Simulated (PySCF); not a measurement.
# [B2H4]− (SMILES B[BH2-]) at UB3LYP/STO-6G

What is the vertical doublet–quartet gap of [B2H4]− at UB3LYP/STO-6G? 

The results are computed with PySCF 2.14.0.

8 further runs of the same task are left out: 8 set aside as unsound or not needed.

### Step 1. The system as given

[B2H4]− has 6 atoms, charge -1, and is taken as a doublet. SMILES: `B[BH2-]`. Geometry: relaxed at GFN2-xTB.

Bond lengths: B1–B2 1.583 Å, B1–H3 1.228 Å, B1–H4 1.229 Å, B2–H5 1.229 Å, B2–H6 1.228 Å. Angles: B1–B2–H5 124.8°, B1–B2–H6 125.3°, B2–B1–H3 125.2°, B2–B1–H4 125.2°, H5–B2–H6 109.9°, H3–B1–H4 109.6°.

### Step 2. A single-point energy at UB3LYP/STO-6G

File job.py:

```python
from pyscf import gto, dft

molecule = gto.Mole()
molecule.atom = '''
B     -0.324183    -1.457735    -0.047810
B      0.319968     1.462081     0.051646
H     -1.096873    -2.719032     1.740457
H     -0.132111    -2.806980    -1.928806
H      1.087915     2.712645    -1.748734
H      0.145301     2.809021     1.933247
'''
molecule.spin = 1
molecule.charge = -1
molecule.basis = 'sto-6g'
molecule.max_memory = 1860
molecule.verbose = 4
molecule.unit = 'bohr'
molecule.build()

mf = dft.UKS(molecule, xc='b3lyp')
mf.conv_tol = 1e-10
mf.grids.level = 5
mf.kernel()
if not mf.converged:
    mf = mf.newton().run(mf.mo_coeff, mf.mo_occ)

e_tot = mf.e_tot
print('Final energy', e_tot)
```

Run with:

```console
$ OMP_NUM_THREADS=1 python job.py
```

Standard output:

```text
PySCF version 2.14.0

[... 88 lines left out ...]
converged SCF energy = -51.8440012762083  <S^2> = 0.75140558  2S+1 = 2.0014051
Final energy -51.84400127620833
```

Wall time 6.9 s (1 thread of Intel Xeon Platinum 8259CL at 2.50GHz (Skylake/Cascade Lake), shared host); peak memory 0.19 GiB.

### Step 3. The quartet at the same level

File calc.py:

```python
from pyscf import gto, dft

system = gto.M(
    atom='''
B   -0.171550  -0.771400  -0.025300
B    0.169320   0.773700   0.027330
H   -0.580440  -1.438850   0.921010
H   -0.069910  -1.485390  -1.020680
H    0.575700   1.435470  -0.925390
H    0.076890   1.486470   1.023030
''',
    charge=-1,
    basis='sto-6g',
    spin=3,
    verbose=3,
    max_memory=1860,
)

ks = dft.UKS(system, xc='b3lyp')
ks.grids.level = 5
ks.conv_tol = 1e-10
ks.kernel()
if not ks.converged:
    ks = ks.newton().run(ks.mo_coeff, ks.mo_occ)

e_tot = ks.e_tot
print('E = %.10f Eh' % e_tot)
```

Run with:

```console
$ OMP_NUM_THREADS=1 python calc.py
```

Standard output:

```text
WARN: HOMO 0.0818073759987581 >= LUMO -0.288086133611115

WARN: HOMO 0.458808011283496 >= LUMO 0.207456622552654

WARN: HOMO 0.362388085625965 >= LUMO 0.143764515345921

WARN: HOMO 0.335213644810159 >= LUMO 0.157250030664823

WARN: HOMO 0.336225359859004 >= LUMO 0.157553999227795

WARN: HOMO 0.335392444230467 >= LUMO 0.157656625210982

WARN: HOMO 0.335155145116949 >= LUMO 0.157690446315857

WARN: HOMO 0.335130293274176 >= LUMO 0.157694293574118

WARN: HOMO 0.33515057168608 >= LUMO 0.157692084935063

WARN: HOMO 0.335152655516688 >= LUMO 0.157691290616092

WARN: HOMO 0.3351529893907 >= LUMO 0.157691342446187

WARN: HOMO 0.335153119985754 >= LUMO 0.157691407033081

converged SCF energy = -51.574398981803  <S^2> = 3.7544443  2S+1 = 4.0022215
E = -51.5743989818 Eh
```

It took 7.5 s on 1 thread of Intel Xeon Platinum 8259CL at 2.50GHz (Skylake/Cascade Lake), shared host; peak memory 0.19 GiB.

### Step 4. Summary of results

At UB3LYP/STO-6G:

```
                                        quantity         value
                           doublet: total energy  -51.84400 Eh
     doublet: HOMO energy (highest over α and β)       4.76 eV
      doublet: LUMO energy (lowest over α and β)       8.40 eV
                                   doublet: ⟨S²⟩         0.751
                           quartet: total energy  -51.57440 Eh
     quartet: HOMO energy (highest over α and β)       9.12 eV
                                   quartet: ⟨S²⟩         3.754
vertical energy of the quartet above the doublet      7.336 eV
```

What this shows: At this shape the quartet lies 7.34 eV (708 kJ/mol) above the doublet. For an anion a state so high probably lies above electron detachment. In a minimal basis such a difference can be off by several eV, whatever the method. The HOMO (doublet) lies at positive energy, 4.76 eV; only total energies tell whether the electron is bound. The HOMO (quartet) lies at positive energy, 9.12 eV; only total energies tell whether the electron is bound.
